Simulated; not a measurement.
**Cost against result**

The pair of CH$_{4}$ (SMILES C, atoms 1–5) and CH$_{2}$F$_{2}$ (SMILES FCF, atoms 6–10), both closed shells, in one local arrangement (a lower one may exist), relaxed at PBE0-D4/def2-TZVP:

C1  (0.123, 0.053, -1.793)
H2  (-0.303, 0.913, -1.277)
H3  (0.974, -0.324, -1.227)
H4  (0.453, 0.353, -2.787)
H5  (-0.631, -0.730, -1.888)
F6  (1.155, -0.316, 1.679)
C7  (-0.174, -0.106, 1.810)
F8  (-0.423, 1.209, 1.616)
H9  (-0.699, -0.680, 1.041)
H10  (-0.474, -0.374, 2.826)
(Å)

Interaction energies are counterpoise-corrected; the time is that of the whole pair.

Computed with an electronic-structure code (basis: as named in each row); correlated methods freeze the cores. B3LYP uses VWN-RPA correlation. Extrapolation: Hartree–Fock as exp(−7.88 √X), correlation as X^−2.97.

Times are rough, for one single point on 4 threads of a shared host (Arm Neoverse V1).

The estimate by CCSD(T) at an estimated basis limit (MP2 extrapolated from triple and quadruple zeta, plus CCSD(T) − MP2 in triple zeta) is -1.01 kcal/mol.

```json
{"method": "HF", "basis": "STO-3G", "time (s)": "under 1", "interaction energy (kcal/mol)": "0.37", "method less estimate": "1.38"}
{"method": "PBE-D4", "basis": "STO-3G", "time (s)": "under 1", "interaction energy (kcal/mol)": "-0.71", "method less estimate": "0.30"}
{"method": "SPW92", "basis": "def2-SVP", "time (s)": "under 1", "interaction energy (kcal/mol)": "-1.39", "method less estimate": "-0.38"}
{"method": "B3LYP-D4", "basis": "6-31G", "time (s)": "under 1", "interaction energy (kcal/mol)": "-0.94", "method less estimate": "0.07"}
{"method": "PBE-D4", "basis": "def2-SVP", "time (s)": "under 1", "interaction energy (kcal/mol)": "-1.04", "method less estimate": "-0.04"}
{"method": "PBE0-D4", "basis": "def2-SVP", "time (s)": "under 1", "interaction energy (kcal/mol)": "-0.91", "method less estimate": "0.10"}
{"method": "PBE-D4", "basis": "def2-TZVPPD", "time (s)": "2", "interaction energy (kcal/mol)": "-1.07", "method less estimate": "-0.07"}
{"method": "revPBE-D4", "basis": "def2-TZVPPD", "time (s)": "2", "interaction energy (kcal/mol)": "-0.77", "method less estimate": "0.23"}
{"method": "BLYP-D4", "basis": "def2-TZVPPD", "time (s)": "2", "interaction energy (kcal/mol)": "-0.65", "method less estimate": "0.36"}
{"method": "PBE0-D4", "basis": "def2-TZVPPD", "time (s)": "2", "interaction energy (kcal/mol)": "-0.98", "method less estimate": "0.03"}
{"method": "HSE06-D4", "basis": "def2-TZVPPD", "time (s)": "2", "interaction energy (kcal/mol)": "-0.97", "method less estimate": "0.04"}
{"method": "B3LYP-D4", "basis": "def2-TZVPPD", "time (s)": "2", "interaction energy (kcal/mol)": "-0.82", "method less estimate": "0.19"}
{"method": "wB97M-V", "basis": "def2-SVP", "time (s)": "2", "interaction energy (kcal/mol)": "-0.69", "method less estimate": "0.31"}
{"method": "CCSD(T)", "basis": "def2-SVP", "time (s)": "2", "interaction energy (kcal/mol)": "-0.16", "method less estimate": "0.85"}
{"method": "r2SCAN-D4", "basis": "def2-TZVPPD", "time (s)": "3", "interaction energy (kcal/mol)": "-1.00", "method less estimate": "0.01"}
{"method": "B2PLYP", "basis": "def2-TZVPPD", "time (s)": "5", "interaction energy (kcal/mol)": "-0.26", "method less estimate": "0.75"}
{"method": "wB97X-V", "basis": "def2-TZVPPD", "time (s)": "6", "interaction energy (kcal/mol)": "-1.05", "method less estimate": "-0.05"}
{"method": "B97M-V", "basis": "def2-TZVPPD", "time (s)": "7", "interaction energy (kcal/mol)": "-0.91", "method less estimate": "0.09"}
{"method": "wB97M-V", "basis": "def2-TZVPPD", "time (s)": "7", "interaction energy (kcal/mol)": "-0.96", "method less estimate": "0.05"}
{"method": "MP2", "basis": "def2-QZVPPD", "time (s)": "17", "interaction energy (kcal/mol)": "-0.88", "method less estimate": "0.13"}
{"method": "CCSD(T)", "basis": "def2-TZVPPD", "time (s)": "150", "interaction energy (kcal/mol)": "-0.88", "method less estimate": "0.12"}
```

T1 diagnostic: at most 0.012.
